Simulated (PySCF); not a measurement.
# BH2 (boron dihydride) at RPA/cc-pVDZ

What is the vertical doublet–quartet gap of BH2 (boron dihydride) at RPA/cc-pVDZ? Input form: a Python script.

The calculation is run with PySCF 2.14.0.

## Step 1: The molecule

BH2 has 3 atoms, charge 0, and is taken as a doublet. SMILES: `[BH2]`. The shape comes from GFN2-xTB, which is rough for such elements, and wasn't checked as a minimum.

Bond lengths: B1–H2 1.159 Å, B1–H3 1.159 Å. Angles: H2–B1–H3 128.4°.

## Step 2: The energy at RPA/cc-pVDZ

Input file mol.xyz:

```xyz
3
BH2
B      0.262840    -0.166230     0.128640
H      0.280020     0.985320     0.260980
H     -0.542860    -0.819090    -0.389630
```

Input file job.py:

```python
from pyscf import gto
from pyscf.gw.urpa import URPA

system = gto.M(
    atom='mol.xyz',
    basis='cc-pvdz',
    max_memory=1860,
    spin=1,
    verbose=4,
)

hf = system.UHF()
hf.conv_tol = 1e-10
hf.kernel()
if not hf.converged:
    hf = hf.newton().run(hf.mo_coeff, hf.mo_occ)

rpa = URPA(hf, frozen=1)
rpa.kernel()
e_exx = hf.e_tot
e_final = e_exx + rpa.e_corr
print('Final energy', e_final)
```

Launch:

```
$ OMP_NUM_THREADS=1 python job.py
```

The program printed:

```text
PySCF version 2.14.0

[INPUT] num. atoms = 3
[INPUT] num. electrons = 7
[INPUT] charge = 0
[INPUT] spin (= nelec alpha-beta = 2S) = 1
[INPUT] symmetry False subgroup None
[INPUT] Mole.unit = angstrom
[INPUT] Symbol           X                Y                Z      unit          X                Y                Z       unit  Magmom
[INPUT]  1 B      0.262840000000  -0.166230000000   0.128640000000 AA    0.496695614581  -0.314129173686   0.243094368664 Bohr   0.0
[INPUT]  2 H      0.280020000000   0.985320000000   0.260980000000 AA    0.529161109401   1.861984945056   0.493180723989 Bohr   0.0
[INPUT]  3 H     -0.542860000000  -0.819090000000  -0.389630000000 AA   -1.025856723981  -1.547855771370  -0.736293989914 Bohr   0.0

nuclear repulsion = 4.81824384906663
number of shells = 11
number of NR pGTOs = 40
number of NR cGTOs = 24
basis = cc-pvdz
ecp = {}

[... 61 lines left out ...]
converged SCF energy = -25.7517189688887  <S^2> = 0.75310135  2S+1 = 2.003099
[... 1 line left out ...]
******** <class 'pyscf.gw.urpa.URPA'> ********
nocc = (np.int64(3), np.int64(2)), nmo = (23, 23)
frozen orbitals 1
mem_avail = 1734.83  mem_blk = 0.00  auxlen = 84

******** <class 'pyscf.df.df.DF'> ********
auxbasis = auxmol.basis = {'H': 'cc-pvdz-ri', 'B': 'cc-pvdz-ri'}
Lowest orbital energy difference: ( 4.0285e-01,  5.9883e-01)
E(URPA) = -25.8558667099391  E_corr = -0.103795659580523  E_hf = -25.7520710503586
Final energy -25.85551462846924
```

Wall time 1 s (1 thread of Arm Neoverse N1, shared host); peak memory 0.12 GiB.

## Step 3: The quartet, same level

Input file input.py:

```python
from pyscf import gto, scf
from pyscf.gw.urpa import URPA

system = gto.M(
    atom='B 0.262840 -0.166230 0.128640; H 0.280020 0.985320 0.260980; H -0.542860 -0.819090 -0.389630',
    spin=3,
    basis='cc-pvdz',
    verbose=4,
    charge=0,
    max_memory=1860,
)

hf = scf.UHF(system)
hf.conv_tol = 1e-10
hf.kernel()
if not hf.converged:
    hf = hf.newton().run(hf.mo_coeff, hf.mo_occ)

rpa = URPA(hf, frozen=1)
rpa.kernel()
e_exx = hf.e_tot
etot = e_exx + rpa.e_corr
print('Final energy', etot)
```

Launch:

```
$ OMP_NUM_THREADS=1 python input.py
```

The program printed:

```text
PySCF version 2.14.0

[INPUT] num. atoms = 3
[INPUT] num. electrons = 7
[INPUT] charge = 0
[INPUT] spin (= nelec alpha-beta = 2S) = 3
[INPUT] symmetry False subgroup None
[INPUT] Mole.unit = angstrom
[INPUT] Symbol           X                Y                Z      unit          X                Y                Z       unit  Magmom
[INPUT]  1 B      0.262840000000  -0.166230000000   0.128640000000 AA    0.496695614581  -0.314129173686   0.243094368664 Bohr   0.0
[INPUT]  2 H      0.280020000000   0.985320000000   0.260980000000 AA    0.529161109401   1.861984945056   0.493180723989 Bohr   0.0
[INPUT]  3 H     -0.542860000000  -0.819090000000  -0.389630000000 AA   -1.025856723981  -1.547855771370  -0.736293989914 Bohr   0.0

nuclear repulsion = 4.81824384906663
number of shells = 11
number of NR pGTOs = 40
number of NR cGTOs = 24
basis = cc-pvdz
ecp = {}

[... 20 lines left out ...]
WARN: HOMO -0.00534740234081665 >= LUMO -0.392580989783505
[... 42 lines left out ...]
converged SCF energy = -25.5552179369618  <S^2> = 3.75898  2S+1 = 4.0044875
[... 1 line left out ...]
******** <class 'pyscf.gw.urpa.URPA'> ********
nocc = (np.int64(4), np.int64(1)), nmo = (23, 23)
frozen orbitals 1
mem_avail = 1735.52  mem_blk = 0.00  auxlen = 84

******** <class 'pyscf.df.df.DF'> ********
auxbasis = auxmol.basis = {'B': 'cc-pvdz-ri', 'H': 'cc-pvdz-ri'}
Lowest orbital energy difference: ( 5.1301e-01,  4.3520e-01)
E(URPA) = -25.6541799195608  E_corr = -0.0986562146213566  E_hf = -25.5555237049395
Final energy -25.653874151583153
```

Run time: 1 s. Hardware: 1 thread of Arm Neoverse N1, shared host; peak memory 0.12 GiB.

## Step 4: What came out

At RPA/cc-pVDZ, 1 core orbital frozen:

| quantity | value |
| --- | --- |
| doublet: total energy | -25.85551 Eh |
| doublet: dipole moment (Hartree–Fock density) | 0.41 D |
| doublet: HOMO energy (Hartree–Fock orbitals) (highest over α and β) | -9.43 eV |
| doublet: LUMO energy (Hartree–Fock orbitals) (lowest over α and β) | 1.53 eV |
| doublet: RPA correlation energy (valence) | -103.8 mEh |
| doublet: ⟨S²⟩ | 0.753 |
| quartet: total energy | -25.65387 Eh |
| quartet: dipole moment (Hartree–Fock density) | 1.31 D |
| quartet: HOMO energy (Hartree–Fock orbitals) (highest over α and β) | -8.43 eV |
| quartet: LUMO energy (Hartree–Fock orbitals) (lowest over α and β) | -3.24 eV |
| quartet: RPA correlation energy (valence) | -98.7 mEh |
| quartet: ⟨S²⟩ | 3.759 |
| vertical energy of the quartet above the doublet | 5.487 eV |

What this shows: At this shape the quartet lies 5.49 eV (127 kcal/mol) above the doublet. Mulliken charges (doublet) of the mean-field density run from -0.04 on H2 to +0.07 on B1. Mulliken charges (quartet) of the mean-field density run from -0.37 on B1 to +0.19 on H3; they depend strongly on the basis.
